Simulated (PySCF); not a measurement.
Compound: ethylisocyanate, C3H5NO.
SMILES: `CCN=C=O`

Torsions of this conformer, `[CH3:1][CH2:2][N:3]=[C:4]=[O:5]`: C1–C2–N3–C4 -7°.

The closed-shell ground state was solved at several levels (PySCF, density fitting, gas phase, non-relativistic). Isolated species at its PBE0-D3(BJ)/def2-SVP geometry (one conformer only).

| level | basis functions | total energy (Eh) | HOMO (eV) | LUMO (eV) | gap (eV) | dipole (D) |
| --- | --- | --- | --- | --- | --- | --- |
| BHandHLYP/pcSseg-2 | 250 | -247.2544 | -9.31 | 0.83 | 10.14 | 3.43 |
| LC-wPBE/pcSseg-2 | 250 | -247.2449 | -10.69 | 2.17 | 12.86 | 3.32 |
| PBE0/def2-SVP | 95 | -246.8422 | -7.84 | 1.18 | 9.02 | 3.14 |
| PBE0/6-311+G(2d,p) | 165 | -247.0954 | -8.01 | 0.05 | 8.06 | 3.29 |
| PBE0/STO-3G | 30 | -243.8381 | -4.99 | 4.18 | 9.17 | 2.34 |
| PBE0/def2-TZVP | 185 | -247.1178 | -7.96 | 0.74 | 8.70 | 3.22 |
| PBE0/6-31G | 55 | -246.9308 | -7.74 | 1.10 | 8.84 | 3.56 |
| wB97X-D/pcSseg-2 | 250 | -247.3187 | -9.84 | 2.07 | 11.91 | 3.31 |
| B97-2/pcSseg-2 | 250 | -247.3145 | -7.74 | 0.37 | 8.11 | 3.27 |
| PBE0/6-31G* | 80 | -247.0167 | -7.72 | 1.36 | 9.08 | 3.14 |

Problem. Estimate the row for CAM-B3LYP/pcSseg-2, a basis of 250 functions; the other rows only guide the guess.

Solution. Total energy -247.2921 Eh, HOMO -9.38 eV, LUMO 1.00 eV, gap 10.38 eV, dipole 3.36 D.

Problem. Over all these levels, which gives the widest orbital gap and which the narrowest?

Solution. LC-wPBE/pcSseg-2 (range-separated hybrid) has the widest, 12.86 eV, and PBE0/6-311+G(2d,p) (global hybrid, 25 % exact exchange) the narrowest, 8.06 eV. Functional and basis both differ between the two, so the spread mixes both effects.

Problem. How much does the basis alone move the frontier levels among the 6 PBE0 rows?

Solution. The HOMO by 3.02 eV and the LUMO by 4.13 eV. By rising basis size (HOMO, LUMO in eV): STO-3G -4.99, 4.18; 6-31G -7.74, 1.10; 6-31G* -7.72, 1.36; def2-SVP -7.84, 1.18; 6-311+G(2d,p) -8.01, 0.05; def2-TZVP -7.96, 0.74.

Problem. How far do the dipole and the HOMO energy spread over the levels?

Solution. The dipole runs from 2.34 to 3.56 D (mean 3.22 D) and the HOMO from -10.69 to -4.99 eV.

Note: wB97X-D ran without an empirical dispersion term, which enters the total energy and its gradient alone.

Cost: 11 timed runs behind this (inputs of 10 atoms) took 1.9 to 36 s of wall time each (median 15 s), on one thread of Arm Neoverse V1. Of these: PBE0/STO-3G NMR shielding, 1.9 s; PBE0/6-31G* NMR shielding, 4.7 s; PBE0/6-311+G(2d,p) NMR shielding, 12 s; BHandHLYP/pcSseg-2 NMR shielding, 24 s; B97-2/pcSseg-2 NMR shielding, 28 s; LC-wPBE/pcSseg-2 NMR shielding, 36 s. The times give a sense of scale, and aren't a controlled comparison. The hosts were shared, so the times are rough.
